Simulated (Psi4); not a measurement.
# CH5N+ (SMILES C[NH2+]): UB97-2/3ZaPa-NR (density fitting)

What is the vertical ionisation energy of CH5N+ at UB97-2/3ZaPa-NR (density fitting)? The job is set up through a QCSchema input.

Program for the calculation: Psi4 1.11.

2 further runs of the same task are left out: 1 that didn't finish, 1 set aside as unsound or not needed.

## 1. Starting point

CH5N+ has 7 atoms, charge +1, and is taken as a doublet. SMILES: `C[NH2+]`. Geometry: relaxed at GFN2-xTB.

Bond lengths: C1–N2 1.371 Å, C1–H3 1.120 Å, C1–H4 1.097 Å, C1–H5 1.101 Å, N2–H6 1.016 Å, N2–H7 1.015 Å. Angles: C1–N2–H6 121.4°, C1–N2–H7 121.3°, N2–C1–H3 112.0°, N2–C1–H4 112.3°, N2–C1–H5 112.0°, H6–N2–H7 117.3°, H3–C1–H4 104.0°, H3–C1–H5 101.6°, H4–C1–H5 114.2°.

## 2. Energy and one-electron properties at UB97-2/3ZaPa-NR (density fitting)

Input file input.json:

```json
{
  "schema_name": "qcschema_input",
  "schema_version": 1,
  "molecule": {
    "schema_name": "qcschema_molecule",
    "schema_version": 2,
    "symbols": ["C", "N", "H", "H", "H", "H", "H"],
    "geometry": [-0.87411172, -0.26202942, -0.53925225, 1.30778496, 0.42630332, 0.67693769, -2.09387324, -1.50242676, 0.66569382, -0.50735367, -1.40856406, -2.22687216, -2.12826625, 1.36506256, -0.87004881, 2.9421335, -0.5485686, 0.42637891, 1.35366751, 1.93024185, 1.86716279],
    "molecular_charge": 1,
    "molecular_multiplicity": 2
  },
  "driver": "energy",
  "model": {
    "method": "b97-2",
    "basis": "3ZaPa-NR"
  },
  "keywords": {
    "reference": "uks",
    "scf_type": "df",
    "scf_properties": ["MBIS_CHARGES", "DIPOLE", "MULLIKEN_CHARGES", "LOWDIN_CHARGES", "WIBERG_LOWDIN_INDICES"]
  }
}
```

Launch:

```
$ psi4 --qcschema input.json -n 1 --memory 1600MB
```

stdout:

```text
[...]
  Running in c1 symmetry.
[...]
  Nuclear repulsion =   42.958102782159756
[...]
  Multiplicity = 2
[...]
  Nalpha       = 9
  Nbeta        = 8
[...]
    Number of basis functions: 168
[...]
   @DF-UKS iter   1:   -95.39592511341532   -2.82080e-02   3.38539e-03 DIIS/ADIIS
[...]
   @DF-UKS iter   8:   -95.53962433995959   -7.42459e-08   4.44258e-07 DIIS
[...]
   @S^2 Observed:                7.551070603E-01
[...]
    Orbital Energies [Eh]
    ---------------------
    Alpha Occupied:
       1A    -14.704423     2A    -10.476170     3A     -1.254249
       4A     -0.973081     5A     -0.849039     6A     -0.774299
       7A     -0.730355     8A     -0.656248     9A     -0.576216
    Alpha Virtual:
      10A     -0.197123    11A     -0.149215    12A     -0.146677
      13A     -0.121393    14A     -0.096240    15A     -0.083908
      16A     -0.081465    17A     -0.071347    18A     -0.054301
      19A     -0.046572    20A     -0.039560    21A     -0.030350
      22A     -0.023556    23A     -0.016734    24A      0.000094
      25A      0.001166    26A      0.016324    27A      0.045514
[...]
  @DF-UKS Final Energy:   -95.53962433995959
   => Energetics <=
    Nuclear Repulsion Energy =             42.9581027821597559
    One-Electron Energy =                -207.8229723907291486
    Two-Electron Energy =                  80.4208089489673625
    DFT Exchange-Correlation Energy =     -11.0955636803575626
    Empirical Dispersion Energy =           0.0000000000000000
    VV10 Nonlocal Energy =                  0.0000000000000000
    Total Energy =                        -95.5396243399595875
[...]
 Multipole Moments:
 ------------------------------------------------------------------------------------
     Multipole            Electronic (a.u.)      Nuclear  (a.u.)        Total (a.u.)
 ------------------------------------------------------------------------------------
 L = 1.  Multiply by 2.5417464519 to convert [e a0] to [Debye]
 Dipole X            :          1.1226823           -0.8070210            0.3156613
 Dipole Y            :          0.3667854           -0.2945297            0.0722556
 Dipole Z            :          0.5721214           -0.2984843            0.2736371
 Magnitude           :                                                    0.4239577
[...]
  Mulliken Charges: (a.u.)
   Center  Symbol    Alpha    Beta     Spin     Total
       1     C     3.19103  3.18707  0.00395 -0.37810
       2     N     3.83677  3.01546  0.82130  0.14777
       3     H     0.43749  0.29264  0.14484  0.26987
       4     H     0.40492  0.38334  0.02158  0.21174
       5     H     0.41218  0.37077  0.04141  0.21705
       6     H     0.35916  0.37574 -0.01658  0.26511
       7     H     0.35846  0.37497 -0.01651  0.26657
   Total alpha =  9.00000, Total beta =  8.00000, Total charge =  1.00000
  Lowdin Charges: (a.u.)
[...]
```

The result, in JSON:

```text
{
 "driver": "energy",
 "model": {
  "method": "b97-2",
  "basis": "3ZaPa-NR"
 },
 "success": true,
 "return_result": -95.53962433995959,
 "properties": {
  "calcinfo_nbasis": 168,
  "calcinfo_nmo": 168,
  "calcinfo_nalpha": 9,
  "calcinfo_nbeta": 8,
  "calcinfo_natom": 7,
  "nuclear_repulsion_energy": 42.958102782159756,
  "return_energy": -95.53962433995959,
  "scf_one_electron_energy": -207.82297239072915,
  "scf_two_electron_energy": 80.42080894896736,
  "scf_xc_energy": -11.095563680357563,
  "scf_dipole_moment": [0.31566125260193667, 0.07225564963985276, 0.27363706793885156],
  "scf_total_energy": -95.53962433995959,
  "scf_iterations": 8
 }
}
```

Wall time 14 s (1 thread of AMD EPYC 9R45 (Zen 5), shared host); peak memory 1.1 GiB.

Atomic charges (e):

| atom | Löwdin | MBIS | Mulliken |
| --- | --- | --- | --- |
| C1 | +0.077 | -0.291 | -0.378 |
| N2 | +0.414 | -0.239 | +0.148 |
| H3 | +0.126 | +0.260 | +0.270 |
| H4 | +0.094 | +0.222 | +0.212 |
| H5 | +0.100 | +0.227 | +0.217 |
| H6 | +0.095 | +0.412 | +0.265 |
| H7 | +0.094 | +0.411 | +0.267 |

## 3. Singlet [CH5N]2+, same level

Input file ch5n.json:

```json
{
 "schema_name": "qcschema_input",
 "schema_version": 1,
 "molecule": {
  "schema_name": "qcschema_molecule",
  "schema_version": 2,
  "symbols": ["C", "N", "H", "H", "H", "H", "H"],
  "geometry": [-0.87411172, -0.26202942, -0.53925225, 1.30778496, 0.42630332, 0.67693769, -2.09387324, -1.50242676, 0.66569382, -0.50735367, -1.40856406, -2.22687216, -2.12826625, 1.36506256, -0.87004881, 2.9421335, -0.5485686, 0.42637891, 1.35366751, 1.93024185, 1.86716279],
  "molecular_charge": 2,
  "molecular_multiplicity": 1
 },
 "driver": "energy",
 "model": {
  "method": "b97-2",
  "basis": "3ZaPa-NR"
 },
 "keywords": {
  "reference": "uks",
  "scf_type": "df",
  "scf_properties": ["MBIS_CHARGES", "DIPOLE", "MULLIKEN_CHARGES", "LOWDIN_CHARGES", "WIBERG_LOWDIN_INDICES"]
 }
}
```

Launch:

```
$ psi4 --qcschema ch5n.json -n 1 --memory 1600MB
```

stdout, cut to the lines that bear on the results:

```text
[...]
  Running in c1 symmetry.
[...]
  Nuclear repulsion =   42.958102782159756
[...]
  Multiplicity = 1
[...]
  Nalpha       = 8
  Nbeta        = 8
[...]
    Number of basis functions: 168
[...]
   @DF-UKS iter   1:   -94.77498139346365    5.92736e-01   2.34124e-03 DIIS/ADIIS
[...]
   @DF-UKS iter   7:   -94.84645705360342   -7.11682e-08   3.74537e-07 DIIS
[...]
   @S^2 Observed:                6.572520306E-14
[...]
  @DF-UKS Final Energy:   -94.84645705360342
   => Energetics <=
    Nuclear Repulsion Energy =             42.9581027821597559
    One-Electron Energy =                -201.7255795276931849
    Two-Electron Energy =                  74.6878299423005103
    DFT Exchange-Correlation Energy =     -10.7668102503705043
    Empirical Dispersion Energy =           0.0000000000000000
    VV10 Nonlocal Energy =                  0.0000000000000000
    Total Energy =                        -94.8464570536034159
[...]
 Multipole Moments:
 ------------------------------------------------------------------------------------
     Multipole            Electronic (a.u.)      Nuclear  (a.u.)        Total (a.u.)
 ------------------------------------------------------------------------------------
 L = 1.  Multiply by 2.5417464519 to convert [e a0] to [Debye]
 Dipole X            :          0.7780486           -0.8070210           -0.0289724
 Dipole Y            :          0.2239072           -0.2945297           -0.0706226
 Dipole Z            :          0.5382875           -0.2984843            0.2398032
 Magnitude           :                                                    0.2516595
[...]
  Mulliken Charges: (a.u.)
   Center  Symbol    Alpha    Beta     Spin     Total
       1     C     3.09077  3.09077  0.00000 -0.18153
       2     N     3.30995  3.30995  0.00000  0.38009
       3     H     0.26947  0.26947  0.00000  0.46105
       4     H     0.34061  0.34061  0.00000  0.31878
       5     H     0.32971  0.32971  0.00000  0.34059
       6     H     0.33048  0.33048  0.00000  0.33904
       7     H     0.32901  0.32901  0.00000  0.34197
   Total alpha =  8.00000, Total beta =  8.00000, Total charge =  2.00000
  Lowdin Charges: (a.u.)
[...]
```

The result, in JSON:

```text
{
 "driver": "energy",
 "model": {
  "method": "b97-2",
  "basis": "3ZaPa-NR"
 },
 "success": true,
 "return_result": -94.84645705360342,
 "properties": {
  "calcinfo_nbasis": 168,
  "calcinfo_nmo": 168,
  "calcinfo_nalpha": 8,
  "calcinfo_nbeta": 8,
  "calcinfo_natom": 7,
  "nuclear_repulsion_energy": 42.958102782159756,
  "return_energy": -94.84645705360342,
  "scf_one_electron_energy": -201.72557952769318,
  "scf_two_electron_energy": 74.68782994230051,
  "scf_xc_energy": -10.766810250370504,
  "scf_dipole_moment": [-0.028972398086813067, -0.07062255563399789, 0.23980321758979084],
  "scf_total_energy": -94.84645705360342,
  "scf_iterations": 7
 }
}
```

Run time: 13 s. Hardware: 1 thread of AMD EPYC 9R45 (Zen 5), shared host; peak memory 1.1 GiB.

Atomic charges (e):

| atom | Löwdin | MBIS | Mulliken |
| --- | --- | --- | --- |
| C1 | +0.348 | -0.369 | -0.182 |
| N2 | +0.715 | +0.120 | +0.380 |
| H3 | +0.255 | +0.534 | +0.461 |
| H4 | +0.169 | +0.364 | +0.319 |
| H5 | +0.184 | +0.392 | +0.341 |
| H6 | +0.165 | +0.481 | +0.339 |
| H7 | +0.164 | +0.479 | +0.342 |

## 4. What came out

At UB97-2/3ZaPa-NR (density fitting):

| quantity | value |
| --- | --- |
| doublet CH5N+: total energy | -95.53962 Eh |
| doublet CH5N+: HOMO energy (highest over α and β) | -15.68 eV |
| doublet CH5N+: LUMO energy (lowest over α and β) | -11.43 eV |
| doublet CH5N+: ⟨S²⟩ | 0.755 |
| singlet [CH5N]2+: total energy | -94.84646 Eh |
| singlet [CH5N]2+: HOMO energy | -26.41 eV |
| singlet [CH5N]2+: LUMO energy | -21.93 eV |
| singlet [CH5N]2+: HOMO–LUMO gap | 4.47 eV |
| vertical ionisation energy (to the singlet dication) | 18.862 eV |

Removing an electron at fixed nuclei costs 18.86 eV (435 kcal/mol). Only the singlet of the ionised species was computed; a triplet could lie lower. Mulliken charges (doublet CH5N+) run from -0.38 on C1 to +0.27 on H3.
